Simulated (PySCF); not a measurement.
Predicted microwave data (PBE0-D3(BJ)/def2-SVP geometry optimisation, gas phase in PySCF) for one isomer of C3H8O2:

* Rotational constants: A = 12897, B = 2841, C = 2534 MHz
* Dipole components: |μa| = 2.16 D, |μb| = 1.02 D, |μc| = 0.15 D
* Inertial defect: -17.65 u·Å²
* κ: -0.94

Task: Which structure is it? (One computed conformer of each.)
A. `[CH3:1][O:2][CH2:3][CH2:4][OH:5]` with C1–O2–C3–C4 -174°, O2–C3–C4–O5 58°, C3–C4–O5–H -47° (2-methoxyethanol)
B. `[CH3:1][O:2][CH2:3][O:4][CH3:5]` with C1–O2–C3–O4 -67°, O2–C3–O4–C5 -67°
C. `[OH:1][CH2:2][CH2:3][CH2:4][OH:5]` with H–O1–C2–C3 -44°, O1–C2–C3–C4 70°, C2–C3–C4–O5 -59°, C3–C4–O5–H 172° (1,3-propanediol)
D. `[CH3:1][C@H:2]([OH:3])[CH2:4][OH:5]` with C1–C2–O3–H 45°, C1–C2–C4–O5 63°, C2–C4–O5–H 48°

Result: A. It is COCCO, a near-prolate asymmetric top, point group C1. The candidates at the same level (rigid rotor, commonest isotopes):

```tsv
SMILES	A (MHz)	B (MHz)	C (MHz)	μa (D)	μb (D)	μc (D)	Δ (u·Å²)	point group	rotor
C[C@H](O)CO	6747	4267	3459	2.45	0.08	0.38	-47.23	C1	asymmetric top
COCCO	12897	2841	2534	2.16	1.02	0.15	-17.65	C1	near-prolate asymmetric top
OCCCO	7760	4034	2931	3.11	1.15	1.17	-17.99	–	asymmetric top
COCOC	10405	3317	3100	0.00	0.28	0.00	-37.88	C2	near-prolate asymmetric top
```

`COCOC` has C 22 % too high; `OCCCO` has B 42 % too high; `C[C@H](O)CO` has B 50 % too high. No structure here is proved a minimum.

Timing: 4 timed runs behind this (PBE0-D3(BJ)/def2-SVP geometry optimisation; inputs of 13 atoms) took 20 to 32 s of wall time each, on one thread of Arm Neoverse V2 (where recorded). Some hosts were shared, so the times are rough.
